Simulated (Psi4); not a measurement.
# FNO-CCSD(T)/aug-cc-pVDZ (occ tolerance 1e-06, sweep point 6) run of CH3S− (SMILES C[S-])

What is the energy change on altering one bond length of CH3S− at FNO-CCSD(T)/aug-cc-pVDZ (occ tolerance 1e-06, sweep point 6)? 

The calculation is run with Psi4 1.11.

## (1) The system as given

The species is CH3S− (5 atoms), meant as a singlet with charge -1. As SMILES, `C[S-]`. The coordinates come from a GFN2-xTB relaxation.

Bond lengths: C1–S2 1.805 Å, C1–H3 1.097 Å, C1–H4 1.096 Å, C1–H5 1.097 Å. Angles: S2–C1–H3 110.5°, S2–C1–H4 110.5°, S2–C1–H5 110.5°, H3–C1–H4 108.4°, H3–C1–H5 108.4°, H4–C1–H5 108.4°.

## (2) The energy at FNO-CCSD(T)/aug-cc-pVDZ (occ tolerance 1e-06, sweep point 6)

calc.dat

```
memory 1600 MB

molecule {
  -1 1
  C     -0.21289655     0.04881163     0.11506542
  S      2.72591104    -0.62782371    -1.47948548
  H     -0.49924674    -1.26082527     1.69544338
  H     -1.80844900    -0.14261763    -1.19232270
  H     -0.20529985     1.98247388     0.86128048
  units au
  symmetry c1
}

set {
  puream true
  scf_type pk
  num_frozen_docc 6
  occ_tolerance 1e-06
}

energy("fno-ccsd(t)/aug-cc-pVDZ")
```

Launch:

```
$ psi4 -i calc.dat -o calc.out -n 1
```

calc.out:

```text
[...]
  Running in c1 symmetry.
[...]
  Nuclear repulsion =   48.224387898574179
[...]
  Multiplicity = 1
[...]
  Nalpha       = 13
  Nbeta        = 13
[...]
    Number of basis functions: 77
[...]
   @RHF iter   1:  -437.03988022798922   -5.48754e-01   4.99158e-03 DIIS/ADIIS
[...]
   @RHF iter  11:  -437.15210249723583   -4.71800e-12   3.44198e-09 DIIS
[...]
    Orbital Energies [Eh]
    ---------------------
    Doubly Occupied:
       1A    -91.661565     2A    -11.052473     3A     -8.661832
       4A     -6.344468     5A     -6.341438     6A     -6.341438
       7A     -0.787105     8A     -0.575619     9A     -0.373244
      10A     -0.373015    11A     -0.233277    12A     -0.081016
      13A     -0.081003
[...]
  @RHF Final Energy:  -437.15210249723583
   => Energetics <=
    Nuclear Repulsion Energy =             48.2243878985741787
    One-Electron Energy =                -704.9379958439436678
    Two-Electron Energy =                 219.5615054481336870
    Total Energy =                       -437.1521024972358305
[...]
 Multipole Moments:
 ------------------------------------------------------------------------------------
     Multipole            Electronic (a.u.)      Nuclear  (a.u.)        Total (a.u.)
 ------------------------------------------------------------------------------------
 L = 1.  Multiply by 2.5417464519 to convert [e a0] to [Debye]
 Dipole X            :          2.7725160           -3.8318518           -1.0593358
 Dipole Y            :         -0.6388978            0.8827397            0.2438418
 Dipole Z            :         -1.5054481            2.0801398            0.5746917
 Magnitude           :                                                    1.2296022
[...]
      * MP2 total energy:                   -437.461084809151
[...]
      * MP2 total energy:                   -437.461084809151
[...]
      * MP3 total energy:                   -437.487728087933
[...]
      * CCSD total energy:                  -437.489911194601
[...]
      * CCSD(T) total energy                -437.501682080069
[...]
```

Run time: 27 s. Hardware: 1 thread of AMD EPYC 7R43 (Zen 3), shared host; peak memory 0.44 GiB.

## (3) The distorted shape, same level

ch3s.dat

```
memory 1600 mb

molecule mol {
  -1 1
  C      0.58488346     0.14452625     0.76876137
  S      3.52369105    -0.53210908    -0.82578953
  H      0.29853326    -1.16511064     2.34913933
  H     -1.80844900    -0.14261763    -1.19232270
  H      0.59248016     2.07818851     1.51497643
  units bohr
  symmetry c1
}

set puream true
set scf_type pk
set num_frozen_docc 6
set occ_tolerance 1e-06

result, w = energy('fno-ccsd(t)/aug-cc-pVDZ', return_wfn=True)
print_variables()
```

Launch:

```
$ psi4 -n 1 ch3s.dat ch3s.out
```

ch3s.out:

```text
[...]
  Running in c1 symmetry.
[...]
  Nuclear repulsion =   46.619197310369074
[...]
  Multiplicity = 1
[...]
  Nalpha       = 13
  Nbeta        = 13
[...]
    Number of basis functions: 77
[...]
   @RHF iter   1:  -436.94891004593086   -6.84571e-01   4.95893e-03 ADIIS/DIIS
[...]
   @RHF iter  12:  -437.08005103942287   -1.37561e-11   7.47565e-09 DIIS
[...]
    Orbital Energies [Eh]
    ---------------------
    Doubly Occupied:
       1A    -91.680748     2A    -11.115264     3A     -8.680752
       4A     -6.363292     5A     -6.360362     6A     -6.360138
       7A     -0.782336     8A     -0.579000     9A     -0.394113
      10A     -0.286514    11A     -0.239647    12A     -0.097321
      13A     -0.089366
[...]
  @RHF Final Energy:  -437.08005103942287
   => Energetics <=
    Nuclear Repulsion Energy =             46.6191973103690742
    One-Electron Energy =                -701.3407908340736867
    Two-Electron Energy =                 217.6415424842818140
    Total Energy =                       -437.0800510394228695
[...]
 Multipole Moments:
 ------------------------------------------------------------------------------------
     Multipole            Electronic (a.u.)      Nuclear  (a.u.)        Total (a.u.)
 ------------------------------------------------------------------------------------
 L = 1.  Multiply by 2.5417464519 to convert [e a0] to [Debye]
 Dipole X            :          3.9440649           -4.2019196           -0.2578548
 Dipole Y            :         -0.6218284            0.8383403            0.2165119
 Dipole Z            :         -1.0259222            1.7769086            0.7509864
 Magnitude           :                                                    0.8230110
[...]
      * MP2 total energy:                   -437.396744333180
[...]
      * MP2 total energy:                   -437.396744333180
[...]
      * MP3 total energy:                   -437.423747303516
[...]
      * CCSD total energy:                  -437.428630871469
[...]
      * CCSD(T) total energy                -437.442959604884
[...]
```

Run time: 26 s. Hardware: 1 thread of AMD EPYC 7R43 (Zen 3), shared host; peak memory 0.44 GiB.

## (4) What came out

At FNO-CCSD(T)/aug-cc-pVDZ (occ tolerance 1e-06, sweep point 6), 6 core orbitals frozen:

| quantity | value |
| --- | --- |
| first shape: total energy | -437.50168 Eh |
| first shape: HOMO energy (Hartree–Fock orbitals) | -2.20 eV |
| first shape: LUMO energy (Hartree–Fock orbitals) | 4.17 eV |
| first shape: HOMO–LUMO gap (to an unbound level, set by the basis) | 6.38 eV |
| first shape: correlation energy (6 core orbitals frozen) | -349.6 mEh |
| first shape: (T) correction | -11.77 mEh |
| first shape: T1 diagnostic | 0.011 |
| distorted shape: total energy | -437.44296 Eh |
| distorted shape: HOMO energy (Hartree–Fock orbitals) | -2.43 eV |
| distorted shape: LUMO energy (Hartree–Fock orbitals) | 4.24 eV |
| distorted shape: HOMO–LUMO gap (to an unbound level, set by the basis) | 6.67 eV |
| distorted shape: correlation energy (6 core orbitals frozen) | -362.9 mEh |
| distorted shape: (T) correction | -14.33 mEh |
| distorted shape: T1 diagnostic | 0.017 |
| energy change with the C1–H4 bond stretched from 1.096 to 1.644 Å | 1.598 eV |

In words: With the C1–H4 bond stretched from 1.096 to 1.644 Å the energy rises by 1.60 eV (37 kcal/mol). The first shape isn't relaxed at this level, so the change isn't measured from a minimum. The triples (first shape) make up 3.4 % of the correlation energy. The triples (distorted shape) make up 3.9 % of the correlation energy.
